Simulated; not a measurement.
in.yaml

```yaml
crystal:
  periodic: [false, false, false]
  atoms:
    - {symbol: B, position_ang: [0.000000, 0.000000, 0.000000]}
    - {symbol: H, position_ang: [0.472475, 0.486295, 1.057304]}
    - {symbol: H, position_ang: [-0.485791, -0.470884, 1.058245]}
    - {symbol: H, position_ang: [-0.471913, 0.471402, -1.064277]}
    - {symbol: H, position_ang: [0.485229, -0.486813, -1.051272]}
basis:
  gaussian: {orbitals: "6-31G*"}
total_charge: 1
correlation: {method: fic_mrcisd_q, electrons: outside_noble_gas, active_space: {window: {electrons: 4, orbitals: 2}, states: [{multiplicity: 1, weights: [1, 0.5]}]}}
accuracy: high
```

```sh
$ dft run in.yaml --threads 1 --pin off --events-out ev --progress --plain --max-ram 2393MiB
```

Output:

```
487 factors; integrals over basis functions are off by at most 2.0e-9 eV
mean field evaluation 1: about -716.8559 eV, gradient 1.4e1 eV
mean field evaluation 2: about -716.8565 eV, gradient 1.4e1 eV
mean field evaluation 4: about -717.6482 eV, gradient 4.3e-1 eV
mean field evaluation 8: about -717.6492 eV, gradient 9.0e-5 eV
mean field evaluation 16: about -717.6492 eV, gradient 2.1e-6 eV
mean field evaluation 32: about -716.8559 eV, gradient 1.4e1 eV
mean field evaluation 64: about -717.6492 eV, gradient 2.8e-8 eV
mean field -718.36059515 eV, -26.3992649496 hartree, gradient 9.2e-9 eV, S^2 0.000000; 5 other end points of the search recorded, 0 dependent functions left out; unrestricted orbitals would lower it
reference -717.64919355 eV, -26.3731214229 hartree; 4, 4 occupied and 19, 19 virtual orbitals, 487 factors
Error: 2 states are sought, and the space of determinants holds 1 states of this symmetry and spin
```

The run gave no result to rely on (stopped by an error).

Ran on 1 thread of Intel Xeon, shared host: 1.2 s wall, 0.07 GiB peak host memory.
